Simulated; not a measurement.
## Molecular dynamics of C4H3F

The input (input.yaml):

```yaml
crystal:
  periodic: [false, false, false]
  atoms:
    - { symbol: C, position_ang: [-0.440474, 1.77889, 1.103397] }
    - { symbol: C, position_ang: [-0.00797, 0.847541, 0.459417] }
    - { symbol: C, position_ang: [0.515979, -0.242633, -0.299285] }
    - { symbol: C, position_ang: [-0.162256, -1.332365, -0.666383] }
    - { symbol: F, position_ang: [1.799649, -0.096751, -0.638002] }
    - { symbol: H, position_ang: [-0.827192, 2.603098, 1.675086] }
    - { symbol: H, position_ang: [0.331096, -2.112958, -1.247951] }
    - { symbol: H, position_ang: [-1.208841, -1.444824, -0.38627] }
basis:
  gaussian: { orbitals: def2-SVP }
hamiltonian:
  xc: pbe0
md:
  timestep: 0.5
  n_steps: 150
  ensemble: nve
  temperature: 100.0
  initial_velocities: maxwell_boltzmann
  seed: 254111
  masses: [{ species: H, mass: 2.014 }]
```

Command:

```bash
$ dft run input.yaml --threads 1 --pin off --max-ram 2048MiB --backend cpu --events-out ev --progress --plain --runs-dir out
```

It starts from a relaxed structure.

Output, in part (one step line in 2, the closing report, with atoms numbered from 0):

```
md step     0: t =     0.00 fs  T =   100.0 K  F+E_penalty+E_count = -6897.87954181 eV  E_kin = 0.077556 eV  conserved = -6897.80198581 eV  (26 SCF iters)
md step     2: t =     1.00 fs  T =    94.4 K  F+E_penalty+E_count = -6897.87516366 eV  E_kin = 0.073223 eV  conserved = -6897.80194073 eV  (24 SCF iters)
md step     4: t =     2.00 fs  T =    81.1 K  F+E_penalty+E_count = -6897.86477230 eV  E_kin = 0.062924 eV  conserved = -6897.80184786 eV  (24 SCF iters)
md step     6: t =     3.00 fs  T =    67.3 K  F+E_penalty+E_count = -6897.85399522 eV  E_kin = 0.052226 eV  conserved = -6897.80176918 eV  (24 SCF iters)
md step     8: t =     4.00 fs  T =    59.2 K  F+E_penalty+E_count = -6897.84767935 eV  E_kin = 0.045932 eV  conserved = -6897.80174700 eV  (24 SCF iters)
md step    10: t =     5.00 fs  T =    58.6 K  F+E_penalty+E_count = -6897.84721692 eV  E_kin = 0.045428 eV  conserved = -6897.80178933 eV  (25 SCF iters)
md step    12: t =     6.00 fs  T =    62.1 K  F+E_penalty+E_count = -6897.85001879 eV  E_kin = 0.048149 eV  conserved = -6897.80186992 eV  (25 SCF iters)
md step    14: t =     7.00 fs  T =    63.5 K  F+E_penalty+E_count = -6897.85120423 eV  E_kin = 0.049268 eV  conserved = -6897.80193606 eV  (25 SCF iters)
md step    16: t =     8.00 fs  T =    58.0 K  F+E_penalty+E_count = -6897.84688584 eV  E_kin = 0.044952 eV  conserved = -6897.80193405 eV  (25 SCF iters)
md step    18: t =     9.00 fs  T =    45.8 K  F+E_penalty+E_count = -6897.83738616 eV  E_kin = 0.035535 eV  conserved = -6897.80185162 eV  (25 SCF iters)
md step    20: t =    10.00 fs  T =    33.5 K  F+E_penalty+E_count = -6897.82776106 eV  E_kin = 0.026012 eV  conserved = -6897.80174926 eV  (26 SCF iters)
md step    22: t =    11.00 fs  T =    28.9 K  F+E_penalty+E_count = -6897.82410051 eV  E_kin = 0.022381 eV  conserved = -6897.80171918 eV  (25 SCF iters)
md step    24: t =    12.00 fs  T =    34.0 K  F+E_penalty+E_count = -6897.82817344 eV  E_kin = 0.026383 eV  conserved = -6897.80179032 eV  (25 SCF iters)
md step    26: t =    13.00 fs  T =    43.7 K  F+E_penalty+E_count = -6897.83577285 eV  E_kin = 0.033877 eV  conserved = -6897.80189606 eV  (25 SCF iters)
md step    28: t =    14.00 fs  T =    49.8 K  F+E_penalty+E_count = -6897.84053432 eV  E_kin = 0.038585 eV  conserved = -6897.80194947 eV  (25 SCF iters)
md step    30: t =    15.00 fs  T =    47.9 K  F+E_penalty+E_count = -6897.83903854 eV  E_kin = 0.037115 eV  conserved = -6897.80192384 eV  (25 SCF iters)
md step    32: t =    16.00 fs  T =    39.7 K  F+E_penalty+E_count = -6897.83261210 eV  E_kin = 0.030760 eV  conserved = -6897.80185231 eV  (25 SCF iters)
md step    34: t =    17.00 fs  T =    30.6 K  F+E_penalty+E_count = -6897.82549831 eV  E_kin = 0.023713 eV  conserved = -6897.80178551 eV  (26 SCF iters)
md step    36: t =    18.00 fs  T =    25.8 K  F+E_penalty+E_count = -6897.82177165 eV  E_kin = 0.020012 eV  conserved = -6897.80176011 eV  (26 SCF iters)
md step    38: t =    19.00 fs  T =    27.3 K  F+E_penalty+E_count = -6897.82299745 eV  E_kin = 0.021209 eV  conserved = -6897.80178809 eV  (25 SCF iters)
md step    40: t =    20.00 fs  T =    33.0 K  F+E_penalty+E_count = -6897.82746564 eV  E_kin = 0.025612 eV  conserved = -6897.80185374 eV  (25 SCF iters)
md step    42: t =    21.00 fs  T =    37.8 K  F+E_penalty+E_count = -6897.83122292 eV  E_kin = 0.029308 eV  conserved = -6897.80191537 eV  (25 SCF iters)
md step    44: t =    22.00 fs  T =    37.1 K  F+E_penalty+E_count = -6897.83067871 eV  E_kin = 0.028755 eV  conserved = -6897.80192341 eV  (27 SCF iters)
md step    46: t =    23.00 fs  T =    30.5 K  F+E_penalty+E_count = -6897.82553628 eV  E_kin = 0.023676 eV  conserved = -6897.80186049 eV  (25 SCF iters)
md step    48: t =    24.00 fs  T =    23.1 K  F+E_penalty+E_count = -6897.81965525 eV  E_kin = 0.017882 eV  conserved = -6897.80177333 eV  (27 SCF iters)
md step    50: t =    25.00 fs  T =    21.2 K  F+E_penalty+E_count = -6897.81821662 eV  E_kin = 0.016476 eV  conserved = -6897.80174025 eV  (26 SCF iters)
md step    52: t =    26.00 fs  T =    27.6 K  F+E_penalty+E_count = -6897.82318025 eV  E_kin = 0.021390 eV  conserved = -6897.80179024 eV  (26 SCF iters)
md step    54: t =    27.00 fs  T =    38.3 K  F+E_penalty+E_count = -6897.83161191 eV  E_kin = 0.029739 eV  conserved = -6897.80187280 eV  (25 SCF iters)
md step    56: t =    28.00 fs  T =    47.2 K  F+E_penalty+E_count = -6897.83853678 eV  E_kin = 0.036617 eV  conserved = -6897.80191932 eV  (25 SCF iters)
md step    58: t =    29.00 fs  T =    50.4 K  F+E_penalty+E_count = -6897.84099592 eV  E_kin = 0.039090 eV  conserved = -6897.80190547 eV  (25 SCF iters)
md step    60: t =    30.00 fs  T =    48.7 K  F+E_penalty+E_count = -6897.83964007 eV  E_kin = 0.037786 eV  conserved = -6897.80185365 eV  (25 SCF iters)
md step    62: t =    31.00 fs  T =    46.1 K  F+E_penalty+E_count = -6897.83752621 eV  E_kin = 0.035725 eV  conserved = -6897.80180166 eV  (25 SCF iters)
md step    64: t =    32.00 fs  T =    46.5 K  F+E_penalty+E_count = -6897.83780926 eV  E_kin = 0.036029 eV  conserved = -6897.80178066 eV  (25 SCF iters)
md step    66: t =    33.00 fs  T =    51.5 K  F+E_penalty+E_count = -6897.84176822 eV  E_kin = 0.039964 eV  conserved = -6897.80180434 eV  (28 SCF iters)
md step    68: t =    34.00 fs  T =    59.4 K  F+E_penalty+E_count = -6897.84795623 eV  E_kin = 0.046095 eV  conserved = -6897.80186139 eV  (26 SCF iters)
md step    70: t =    35.00 fs  T =    65.8 K  F+E_penalty+E_count = -6897.85296032 eV  E_kin = 0.051046 eV  conserved = -6897.80191450 eV  (26 SCF iters)
md step    72: t =    36.00 fs  T =    66.8 K  F+E_penalty+E_count = -6897.85371050 eV  E_kin = 0.051791 eV  conserved = -6897.80191947 eV  (25 SCF iters)
md step    74: t =    37.00 fs  T =    62.2 K  F+E_penalty+E_count = -6897.85007557 eV  E_kin = 0.048212 eV  conserved = -6897.80186379 eV  (25 SCF iters)
md step    76: t =    38.00 fs  T =    56.3 K  F+E_penalty+E_count = -6897.84546687 eV  E_kin = 0.043676 eV  conserved = -6897.80179081 eV  (25 SCF iters)
md step    78: t =    39.00 fs  T =    54.7 K  F+E_penalty+E_count = -6897.84421557 eV  E_kin = 0.042449 eV  conserved = -6897.80176623 eV  (26 SCF iters)
md step    80: t =    40.00 fs  T =    59.3 K  F+E_penalty+E_count = -6897.84780240 eV  E_kin = 0.045994 eV  conserved = -6897.80180800 eV  (25 SCF iters)
md step    82: t =    41.00 fs  T =    66.9 K  F+E_penalty+E_count = -6897.85378644 eV  E_kin = 0.051915 eV  conserved = -6897.80187191 eV  (25 SCF iters)
md step    84: t =    42.00 fs  T =    72.7 K  F+E_penalty+E_count = -6897.85830659 eV  E_kin = 0.056401 eV  conserved = -6897.80190579 eV  (25 SCF iters)
md step    86: t =    43.00 fs  T =    73.9 K  F+E_penalty+E_count = -6897.85917954 eV  E_kin = 0.057285 eV  conserved = -6897.80189468 eV  (24 SCF iters)
md step    88: t =    44.00 fs  T =    71.0 K  F+E_penalty+E_count = -6897.85694490 eV  E_kin = 0.055089 eV  conserved = -6897.80185574 eV  (24 SCF iters)
md step    90: t =    45.00 fs  T =    67.2 K  F+E_penalty+E_count = -6897.85392880 eV  E_kin = 0.052113 eV  conserved = -6897.80181546 eV  (25 SCF iters)
md step    92: t =    46.00 fs  T =    65.5 K  F+E_penalty+E_count = -6897.85257027 eV  E_kin = 0.050772 eV  conserved = -6897.80179815 eV  (25 SCF iters)
md step    94: t =    47.00 fs  T =    67.2 K  F+E_penalty+E_count = -6897.85389646 eV  E_kin = 0.052080 eV  conserved = -6897.80181642 eV  (25 SCF iters)
md step    96: t =    48.00 fs  T =    70.8 K  F+E_penalty+E_count = -6897.85676668 eV  E_kin = 0.054904 eV  conserved = -6897.80186227 eV  (25 SCF iters)
md step    98: t =    49.00 fs  T =    72.8 K  F+E_penalty+E_count = -6897.85840538 eV  E_kin = 0.056499 eV  conserved = -6897.80190648 eV  (25 SCF iters)
md step   100: t =    50.00 fs  T =    70.0 K  F+E_penalty+E_count = -6897.85620984 eV  E_kin = 0.054296 eV  conserved = -6897.80191425 eV  (25 SCF iters)
md step   102: t =    51.00 fs  T =    61.8 K  F+E_penalty+E_count = -6897.84980917 eV  E_kin = 0.047935 eV  conserved = -6897.80187443 eV  (25 SCF iters)
md step   104: t =    52.00 fs  T =    51.4 K  F+E_penalty+E_count = -6897.84164980 eV  E_kin = 0.039834 eV  conserved = -6897.80181627 eV  (25 SCF iters)
md step   106: t =    53.00 fs  T =    43.1 K  F+E_penalty+E_count = -6897.83522543 eV  E_kin = 0.033439 eV  conserved = -6897.80178639 eV  (24 SCF iters)
md step   108: t =    54.00 fs  T =    39.4 K  F+E_penalty+E_count = -6897.83239309 eV  E_kin = 0.030592 eV  conserved = -6897.80180105 eV  (25 SCF iters)
md step   110: t =    55.00 fs  T =    39.4 K  F+E_penalty+E_count = -6897.83236424 eV  E_kin = 0.030527 eV  conserved = -6897.80183733 eV  (25 SCF iters)
md step   112: t =    56.00 fs  T =    40.1 K  F+E_penalty+E_count = -6897.83297381 eV  E_kin = 0.031109 eV  conserved = -6897.80186451 eV  (25 SCF iters)
md step   114: t =    57.00 fs  T =    39.5 K  F+E_penalty+E_count = -6897.83249787 eV  E_kin = 0.030629 eV  conserved = -6897.80186888 eV  (25 SCF iters)
md step   116: t =    58.00 fs  T =    37.1 K  F+E_penalty+E_count = -6897.83059436 eV  E_kin = 0.028743 eV  conserved = -6897.80185104 eV  (25 SCF iters)
md step   118: t =    59.00 fs  T =    34.1 K  F+E_penalty+E_count = -6897.82830448 eV  E_kin = 0.026482 eV  conserved = -6897.80182228 eV  (25 SCF iters)
md step   120: t =    60.00 fs  T =    32.9 K  F+E_penalty+E_count = -6897.82733236 eV  E_kin = 0.025530 eV  conserved = -6897.80180254 eV  (24 SCF iters)
md step   122: t =    61.00 fs  T =    34.8 K  F+E_penalty+E_count = -6897.82882892 eV  E_kin = 0.027020 eV  conserved = -6897.80180916 eV  (24 SCF iters)
md step   124: t =    62.00 fs  T =    39.4 K  F+E_penalty+E_count = -6897.83237391 eV  E_kin = 0.030532 eV  conserved = -6897.80184191 eV  (25 SCF iters)
md step   126: t =    63.00 fs  T =    44.0 K  F+E_penalty+E_count = -6897.83601665 eV  E_kin = 0.034137 eV  conserved = -6897.80187954 eV  (25 SCF iters)
md step   128: t =    64.00 fs  T =    46.0 K  F+E_penalty+E_count = -6897.83754248 eV  E_kin = 0.035647 eV  conserved = -6897.80189522 eV  (25 SCF iters)
md step   130: t =    65.00 fs  T =    44.0 K  F+E_penalty+E_count = -6897.83603539 eV  E_kin = 0.034155 eV  conserved = -6897.80188058 eV  (25 SCF iters)
md step   132: t =    66.00 fs  T =    39.3 K  F+E_penalty+E_count = -6897.83236264 eV  E_kin = 0.030510 eV  conserved = -6897.80185248 eV  (25 SCF iters)
md step   134: t =    67.00 fs  T =    34.0 K  F+E_penalty+E_count = -6897.82821954 eV  E_kin = 0.026388 eV  conserved = -6897.80183176 eV  (25 SCF iters)
md step   136: t =    68.00 fs  T =    29.8 K  F+E_penalty+E_count = -6897.82495714 eV  E_kin = 0.023137 eV  conserved = -6897.80182047 eV  (24 SCF iters)
md step   138: t =    69.00 fs  T =    27.8 K  F+E_penalty+E_count = -6897.82334579 eV  E_kin = 0.021531 eV  conserved = -6897.80181443 eV  (24 SCF iters)
md step   140: t =    70.00 fs  T =    28.2 K  F+E_penalty+E_count = -6897.82371268 eV  E_kin = 0.021892 eV  conserved = -6897.80182035 eV  (25 SCF iters)
md step   142: t =    71.00 fs  T =    30.6 K  F+E_penalty+E_count = -6897.82560709 eV  E_kin = 0.023765 eV  conserved = -6897.80184194 eV  (25 SCF iters)
md step   144: t =    72.00 fs  T =    33.3 K  F+E_penalty+E_count = -6897.82770843 eV  E_kin = 0.025847 eV  conserved = -6897.80186136 eV  (25 SCF iters)
md step   146: t =    73.00 fs  T =    34.8 K  F+E_penalty+E_count = -6897.82884379 eV  E_kin = 0.026986 eV  conserved = -6897.80185739 eV  (25 SCF iters)
md step   148: t =    74.00 fs  T =    35.3 K  F+E_penalty+E_count = -6897.82921249 eV  E_kin = 0.027382 eV  conserved = -6897.80183081 eV  (25 SCF iters)
md step   150: t =    75.00 fs  T =    36.8 K  F+E_penalty+E_count = -6897.83034813 eV  E_kin = 0.028543 eV  conserved = -6897.80180473 eV  (27 SCF iters)
Total energy: -6897.83036826 eV, -253.4905905161 hartree
Atom 0 at    -0.432377     1.764024     1.094534 Å, force    -0.182228     0.271995     0.182660 eV/Å
Atom 1 at    -0.002764     0.843093     0.441720 Å, force     0.103085    -0.621755    -0.188238 eV/Å
Atom 2 at     0.522715    -0.266814    -0.303656 Å, force     0.347221     0.906495     0.114409 eV/Å
Atom 3 at    -0.179652    -1.337647    -0.666897 Å, force    -0.381358    -0.357733     0.078997 eV/Å
Atom 4 at     1.809065    -0.066507    -0.625206 Å, force    -0.225678    -0.450329    -0.131390 eV/Å
Atom 5 at    -0.834493     2.571650     1.675372 Å, force     0.004851     0.083943     0.025198 eV/Å
Atom 6 at     0.254635    -2.166207    -1.257171 Å, force    -0.233536     0.414841     0.304998 eV/Å
Atom 7 at    -1.229659    -1.354529    -0.310519 Å, force     0.567643    -0.247457    -0.386633 eV/Å
Dipole moment:    -0.296225    -0.024502     0.091280 e Å
```

All steps were run. The conserved energy stayed within 0.033 meV per atom of its start (net change 0.023 meV per atom), so the integration is sound. The temperature averaged 0.48 of the 100 K drawn at the start: a run that starts near a minimum puts about half its kinetic energy into the potential. A run of 0.075 ps of so small a system gives no equilibrium averages.

The same pairs are bonded in the first frame and the last. Pairs count as bonded within 1.25 times the sum of covalent radii (0.12 Å more for H–H).

Last frame:

```xyz
8
Properties=species:S:1:pos:R:3
C -0.432 1.764 1.095
C -0.003 0.843 0.442
C 0.523 -0.267 -0.304
C -0.180 -1.338 -0.667
F 1.809 -0.067 -0.625
H -0.835 2.572 1.675
H 0.255 -2.166 -1.257
H -1.230 -1.355 -0.310
```

Run time: 5.5 min on 1 thread of Intel(R) Xeon(R) Platinum 8488C (Sapphire Rapids), on a shared host, peak memory 0.18 GiB.
